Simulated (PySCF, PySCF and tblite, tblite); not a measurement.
# C₄H₈O₂: conformers and averaged spectra, part 2 of 3

PySCF and tblite. Atoms count from 0.

## 6. Shieldings, conformer 3: PBE0/pcSseg-1 in chloroform

Job settings and geometry (Å):

```
{"job": {"xc": "PBE0", "basis": "pcSseg-1", "solvent": "chloroform", "kind": "nmr", "pop": false}, "charge": 0, "multiplicity": 1}
C     -2.027843     0.048400    -0.104855
C     -0.581110     0.166231     0.355471
C      0.385546    -0.380064    -0.704186
C      1.797460    -0.279142    -0.193225
O      2.412856    -1.155029     0.351575
O      2.309899     0.944885    -0.383868
H     -2.184219     0.609104    -1.023553
H     -2.698381     0.440588     0.655707
H     -2.287419    -0.991699    -0.287786
H     -0.444375    -0.392457     1.283473
H     -0.340763     1.212985     0.551193
H      0.293500     0.204463    -1.619718
H      0.158378    -1.426889    -0.905777
H      3.205795     0.998150    -0.015464
```

Standard output:

```text
coarse grid: 11480 points
cycle   1  E = -307.1302553683  dE =  7.964e-01  |g| = 9.103e-01  |ddm| = 3.156e+00
cycle   2  E = -306.8965006720  dE =  2.338e-01  |g| = 1.466e+00  |ddm| = 1.420e+00
cycle   3  E = -307.2750646890  dE = -3.786e-01  |g| = 2.227e-01  |ddm| = 9.627e-01
cycle   4  E = -307.2839671946  dE = -8.903e-03  |g| = 6.170e-02  |ddm| = 1.634e-01
cycle   5  E = -307.2845406616  dE = -5.735e-04  |g| = 1.857e-02  |ddm| = 4.004e-02
cycle   6  E = -307.2846145248  dE = -7.386e-05  |g| = 3.501e-03  |ddm| = 1.436e-02
cycle   7  E = -307.2846168961  dE = -2.371e-06  |g| = 1.047e-03  |ddm| = 2.777e-03
final grid: 110224 points
cycle   8  E = -307.3404491640  dE = -2.337e-05  |g| = 1.258e-02  |ddm| = 2.261e-02
cycle   9  E = -307.3404098386  dE =  3.933e-05  |g| = 1.925e-02  |ddm| = 1.956e-02
cycle  10  E = -307.3404797806  dE = -6.994e-05  |g| = 2.350e-03  |ddm| = 1.207e-02
cycle  11  E = -307.3404808202  dE = -1.040e-06  |g| = 2.840e-04  |ddm| = 1.474e-03
cycle  12  E = -307.3404808301  dE = -9.983e-09  |g| = 1.431e-04  |ddm| = 2.191e-04
cycle  13  E = -307.3404808342  dE = -4.061e-09  |g| = 1.667e-05  |ddm| = 9.473e-05
cycle  14  E = -307.3404808343  dE = -5.559e-11  |g| = 4.992e-06  |ddm| = 1.561e-05
converged SCF energy = -307.3404808343

GIAO shielding tensors (ppm)
atom      isotropic    diamagn.    paramagn.     s11        s22        s33       span
  0 C      169.820     246.182     -76.363    159.086    162.469    187.904     28.818
  1 C      160.341     247.965     -87.624    149.596    160.589    170.839     21.243
  2 C      145.797     249.187    -103.391    127.566    139.047    170.777     43.211
  3 C        5.606     249.624    -244.017    -97.256     36.141     77.935    175.190
  4 O      -81.356     401.884    -483.240   -306.480   -198.892    261.304    567.784
  5 O      124.834     392.412    -267.577    -29.378    152.530    251.350    280.728
  6 H       30.669      29.341       1.328     26.506     28.899     36.602     10.096
  7 H       30.303      28.410       1.893     25.850     27.441     37.617     11.767
  8 H       30.660      29.373       1.287     26.432     28.889     36.658     10.226
  9 H       29.952      31.835      -1.883     25.271     29.810     34.774      9.504
 10 H       29.839      31.629      -1.789     24.872     29.932     34.715      9.843
 11 H       29.231      30.872      -1.641     25.995     29.087     32.612      6.617
 12 H       29.587      31.207      -1.619     25.889     29.293     33.580      7.691
 13 H       25.138      29.152      -4.014     19.459     22.232     33.723     14.264
```

Wall time 11 s (1 thread of Arm Neoverse V1, shared host); peak memory 0.74 GiB.

This run: HOMO -8.03 eV, LUMO 0.34 eV; dipole 2.21 D.

## 7. Shieldings, conformer 4: PBE0/pcSseg-1 in chloroform

Job settings and geometry (Å):

```
{"job": {"xc": "PBE0", "basis": "pcSseg-1", "solvent": "chloroform", "kind": "nmr", "pop": false}, "charge": 0, "multiplicity": 1}
C     -1.582983     0.261010     0.502713
C     -0.760465    -0.068311    -0.736522
C      0.510334    -0.852895    -0.384883
C      1.455683    -0.004893     0.425386
O      1.716867    -0.152591     1.588461
O      1.997688     0.976955    -0.309779
H     -1.892962    -0.651258     1.007294
H     -2.472876     0.823168     0.229466
H     -1.002048     0.854184     1.204943
H     -0.477682     0.851331    -1.251861
H     -1.360337    -0.668593    -1.423292
H      1.020618    -1.146439    -1.303255
H      0.257390    -1.740797     0.194556
H      2.590095     1.518656     0.234607
```

Standard output:

```text
coarse grid: 11480 points
cycle   1  E = -307.1299514923  dE =  7.973e-01  |g| = 9.092e-01  |ddm| = 3.141e+00
cycle   2  E = -306.8990827729  dE =  2.309e-01  |g| = 1.459e+00  |ddm| = 1.415e+00
cycle   3  E = -307.2743385725  dE = -3.753e-01  |g| = 2.246e-01  |ddm| = 9.598e-01
cycle   4  E = -307.2834682414  dE = -9.130e-03  |g| = 6.070e-02  |ddm| = 1.645e-01
cycle   5  E = -307.2840184302  dE = -5.502e-04  |g| = 1.884e-02  |ddm| = 3.924e-02
cycle   6  E = -307.2840939159  dE = -7.549e-05  |g| = 3.628e-03  |ddm| = 1.456e-02
cycle   7  E = -307.2840965095  dE = -2.594e-06  |g| = 9.255e-04  |ddm| = 2.751e-03
final grid: 110224 points
cycle   8  E = -307.3401993998  dE = -2.409e-05  |g| = 1.229e-02  |ddm| = 2.251e-02
cycle   9  E = -307.3401616214  dE =  3.778e-05  |g| = 1.882e-02  |ddm| = 1.903e-02
cycle  10  E = -307.3402288210  dE = -6.720e-05  |g| = 2.283e-03  |ddm| = 1.172e-02
cycle  11  E = -307.3402297985  dE = -9.775e-07  |g| = 3.028e-04  |ddm| = 1.429e-03
cycle  12  E = -307.3402298105  dE = -1.198e-08  |g| = 1.425e-04  |ddm| = 2.359e-04
cycle  13  E = -307.3402298145  dE = -4.011e-09  |g| = 1.963e-05  |ddm| = 9.624e-05
cycle  14  E = -307.3402298146  dE = -7.685e-11  |g| = 4.397e-06  |ddm| = 1.780e-05
converged SCF energy = -307.3402298146

GIAO shielding tensors (ppm)
atom      isotropic    diamagn.    paramagn.     s11        s22        s33       span
  0 C      171.764     248.416     -76.651    159.690    169.166    186.438     26.748
  1 C      162.402     247.127     -84.725    155.782    160.836    170.587     14.805
  2 C      146.618     248.861    -102.243    133.244    142.709    163.901     30.656
  3 C        6.037     249.908    -243.872    -95.567     34.441     79.237    174.804
  4 O      -99.714     402.822    -502.536   -353.586   -199.686    254.131    607.716
  5 O      126.999     393.250    -266.251    -32.315    159.527    253.784    286.098
  6 H       30.786      30.244       0.542     27.015     28.335     37.009      9.993
  7 H       30.478      29.049       1.429     25.838     27.664     37.931     12.092
  8 H       30.728      31.287      -0.559     26.239     30.533     35.411      9.172
  9 H       29.824      31.072      -1.248     25.539     28.806     35.128      9.590
 10 H       29.888      30.142      -0.254     24.986     28.342     36.335     11.349
 11 H       28.826      29.465      -0.639     25.471     27.185     33.820      8.349
 12 H       29.658      30.896      -1.239     26.377     28.431     34.165      7.788
 13 H       25.054      29.987      -4.933     19.277     22.241     33.644     14.368
```

Run time: 11 s. Hardware: 1 thread of Arm Neoverse V1, shared host; peak memory 0.84 GiB.

Key values: HOMO -8.01 eV, LUMO 0.27 eV; dipole 2.22 D.

## 8. Couplings, conformer 1: B3LYP/6-31G*+pcJ-1

Job settings and geometry (Å):

```
{"job": {"xc": "B3LYP", "basis": {"default": "6-31G*", "H": "pcJ-1"}, "nuclei": ["H", "F", "P", "Si", "B"], "kind": "j"}, "charge": 0, "multiplicity": 1}
C     -1.463375     0.827554    -0.543872
C     -1.026276    -0.544643    -0.046512
C      0.435170    -0.828858    -0.388869
C      1.384030     0.029436     0.408597
O      1.181271     0.488554     1.499209
O      2.542040     0.217359    -0.243036
H     -0.872824     1.606373    -0.067876
H     -2.510477     1.000317    -0.308402
H     -1.336239     0.904833    -1.621891
H     -1.653331    -1.316251    -0.496871
H     -1.147069    -0.592396     1.036680
H      0.634989    -0.672768    -1.449677
H      0.680186    -1.867920    -0.151650
H      3.151225     0.747939     0.294488
```

Standard output:

```text
coarse grid: 11480 points
cycle   1  E = -307.5744883563  dE =  8.121e-01  |g| = 1.001e+00  |ddm| = 3.146e+00
cycle   2  E = -307.1574346242  dE =  4.171e-01  |g| = 1.772e+00  |ddm| = 2.090e+00
cycle   3  E = -307.7479606174  dE = -5.905e-01  |g| = 3.591e-01  |ddm| = 1.537e+00
cycle   4  E = -307.7730266661  dE = -2.507e-02  |g| = 7.732e-02  |ddm| = 3.116e-01
cycle   5  E = -307.7739213798  dE = -8.947e-04  |g| = 2.945e-02  |ddm| = 6.524e-02
cycle   6  E = -307.7741211650  dE = -1.998e-04  |g| = 5.262e-03  |ddm| = 2.706e-02
cycle   7  E = -307.7741271809  dE = -6.016e-06  |g| = 1.342e-03  |ddm| = 5.255e-03
final grid: 110224 points
cycle   8  E = -307.7222976208  dE = -3.770e-05  |g| = 7.000e-03  |ddm| = 2.473e-02
cycle   9  E = -307.7222840949  dE =  1.353e-05  |g| = 1.059e-02  |ddm| = 1.363e-02
cycle  10  E = -307.7223086947  dE = -2.460e-05  |g| = 2.275e-03  |ddm| = 8.968e-03
cycle  11  E = -307.7223097109  dE = -1.016e-06  |g| = 2.359e-04  |ddm| = 1.809e-03
cycle  12  E = -307.7223097199  dE = -8.951e-09  |g| = 1.244e-04  |ddm| = 2.683e-04
cycle  13  E = -307.7223097226  dE = -2.731e-09  |g| = 2.752e-05  |ddm| = 9.453e-05
cycle  14  E = -307.7223097227  dE = -1.405e-10  |g| = 6.001e-06  |ddm| = 2.331e-05
converged SCF energy = -307.7223097227

Indirect spin-spin couplings (Hz)
  i      j    bonds     total        FC       PSO       DSO        SD
  6 H    7 H    2    -14.378   -13.892     2.093    -2.579         -
  6 H    8 H    2    -12.967   -12.506     2.027    -2.488         -
  6 H    9 H    3     14.714    15.630     1.904    -2.820         -
  6 H   10 H    3      4.360     4.398     0.190    -0.228         -
  6 H   11 H    4     -0.310    -0.219     0.196    -0.287         -
  6 H   12 H    4     -0.925    -0.400     1.176    -1.700         -
  6 H   13 H    6     -0.166     0.022     0.315    -0.503         -
  7 H    8 H    2    -13.880   -13.360     2.172    -2.692         -
  7 H    9 H    3      3.942     4.074     0.360    -0.492         -
  7 H   10 H    3      3.313     3.424     0.337    -0.448         -
  7 H   11 H    4     -0.536    -0.090     1.027    -1.473         -
  7 H   12 H    4      1.558     2.024     1.231    -1.697         -
  7 H   13 H    6     -0.350     0.040     0.861    -1.251         -
  8 H    9 H    3      3.642     3.793     0.421    -0.572         -
  8 H   10 H    3     14.062    14.968     1.902    -2.807         -
  8 H   11 H    4      0.204    -0.280    -1.056     1.541         -
  8 H   12 H    4     -0.607    -0.190     0.990    -1.407         -
  8 H   13 H    6     -0.333     0.005     0.712    -1.051         -
  9 H   10 H    2    -13.673   -13.320     1.857    -2.210         -
  9 H   11 H    3      2.034     2.164     0.433    -0.563         -
  9 H   12 H    3      5.779     5.731     0.069    -0.021         -
  9 H   13 H    5      0.320     0.869     1.227    -1.777         -
 10 H   11 H    3     13.362    14.214     1.849    -2.701         -
 10 H   12 H    3      2.380     2.442     0.336    -0.399         -
 10 H   13 H    5     -0.630    -0.115     1.008    -1.522         -
 11 H   12 H    2    -17.654   -17.459     1.749    -1.944         -
 12 H   13 H    4     -1.642    -0.845     1.603    -2.400         -
```

Run time: 13 s. Hardware: 1 thread of Arm Neoverse V1, shared host; peak memory 0.77 GiB.

This run: HOMO -7.48 eV, LUMO 0.33 eV; dipole 1.43 D.

## 9. Couplings, conformer 2: B3LYP/6-31G*+pcJ-1

Job settings and geometry (Å):

```
{"job": {"xc": "B3LYP", "basis": {"default": "6-31G*", "H": "pcJ-1"}, "nuclei": ["H", "F", "P", "Si", "B"], "kind": "j"}, "charge": 0, "multiplicity": 1}
C     -2.054586    -0.330544     0.077506
C     -0.766891     0.458143    -0.117971
C      0.459231    -0.377758     0.235736
C      1.743849     0.385126     0.049002
O      1.848211     1.520689    -0.325845
O      2.811837    -0.367865     0.359098
H     -2.915818     0.280693    -0.179738
H     -2.156594    -0.648189     1.113068
H     -2.061864    -1.216198    -0.554324
H     -0.779861     1.352516     0.506749
H     -0.685828     0.787423    -1.154957
H      0.511410    -1.275039    -0.385521
H      0.417197    -0.709164     1.276101
H      3.629031     0.139696     0.233115
```

Standard output:

```text
coarse grid: 11480 points
cycle   1  E = -307.5735358394  dE =  8.119e-01  |g| = 1.004e+00  |ddm| = 3.151e+00
cycle   2  E = -307.1507585357  dE =  4.228e-01  |g| = 1.782e+00  |ddm| = 2.129e+00
cycle   3  E = -307.7483347831  dE = -5.976e-01  |g| = 3.575e-01  |ddm| = 1.564e+00
cycle   4  E = -307.7730820873  dE = -2.475e-02  |g| = 7.868e-02  |ddm| = 3.114e-01
cycle   5  E = -307.7740190439  dE = -9.370e-04  |g| = 2.928e-02  |ddm| = 6.653e-02
cycle   6  E = -307.7742181995  dE = -1.992e-04  |g| = 5.038e-03  |ddm| = 2.712e-02
cycle   7  E = -307.7742235119  dE = -5.312e-06  |g| = 1.533e-03  |ddm| = 5.054e-03
final grid: 110224 points
cycle   8  E = -307.7229230146  dE = -3.329e-05  |g| = 7.511e-03  |ddm| = 2.153e-02
cycle   9  E = -307.7229054325  dE =  1.758e-05  |g| = 1.183e-02  |ddm| = 1.522e-02
cycle  10  E = -307.7229354902  dE = -3.006e-05  |g| = 2.460e-03  |ddm| = 1.016e-02
cycle  11  E = -307.7229367062  dE = -1.216e-06  |g| = 2.029e-04  |ddm| = 1.933e-03
cycle  12  E = -307.7229367123  dE = -6.181e-09  |g| = 1.201e-04  |ddm| = 2.458e-04
cycle  13  E = -307.7229367149  dE = -2.564e-09  |g| = 2.548e-05  |ddm| = 9.134e-05
cycle  14  E = -307.7229367150  dE = -1.214e-10  |g| = 6.552e-06  |ddm| = 2.290e-05
converged SCF energy = -307.7229367150

Indirect spin-spin couplings (Hz)
  i      j    bonds     total        FC       PSO       DSO        SD
  6 H    7 H    2    -13.981   -13.433     2.217    -2.765         -
  6 H    8 H    2    -13.987   -13.439     2.217    -2.765         -
  6 H    9 H    3      3.756     3.879     0.353    -0.477         -
  6 H   10 H    3      3.766     3.889     0.352    -0.475         -
  6 H   11 H    4     -0.637    -0.190     1.032    -1.479         -
  6 H   12 H    4     -0.636    -0.189     1.033    -1.480         -
  7 H    8 H    2    -13.240   -12.726     2.160    -2.673         -
  7 H    9 H    3      3.995     4.117     0.376    -0.499         -
  7 H   10 H    3     14.981    15.904     1.928    -2.852         -
  7 H   11 H    4     -0.322    -0.188     0.342    -0.476         -
  7 H   12 H    4      0.192    -0.228    -0.932     1.352         -
  7 H   13 H    6     -0.344     0.006     0.789    -1.138         -
  8 H    9 H    3     14.982    15.906     1.928    -2.852         -
  8 H   10 H    3      3.981     4.104     0.378    -0.501         -
  8 H   11 H    4      0.193    -0.227    -0.932     1.353         -
  8 H   12 H    4     -0.321    -0.188     0.342    -0.475         -
  8 H   13 H    6     -0.344     0.006     0.789    -1.138         -
  9 H   10 H    2    -14.262   -14.016     1.715    -1.961         -
  9 H   11 H    3     13.398    14.263     1.859    -2.724         -
  9 H   12 H    3      4.088     4.108     0.242    -0.262         -
  9 H   13 H    5     -0.611    -0.137     0.945    -1.419         -
 10 H   11 H    3      4.072     4.093     0.244    -0.265         -
 10 H   12 H    3     13.393    14.258     1.859    -2.724         -
 10 H   13 H    5     -0.609    -0.136     0.943    -1.417         -
 11 H   12 H    2    -19.148   -19.026     1.691    -1.813         -
 11 H   13 H    4     -1.193    -0.347     1.693    -2.539         -
 12 H   13 H    4     -1.216    -0.372     1.690    -2.534         -
```

Wall time 13 s (1 thread of Arm Neoverse V1, shared host); peak memory 0.77 GiB.

Key values: HOMO -7.45 eV, LUMO 0.41 eV; dipole 1.44 D.

[end of part 2 of 3]
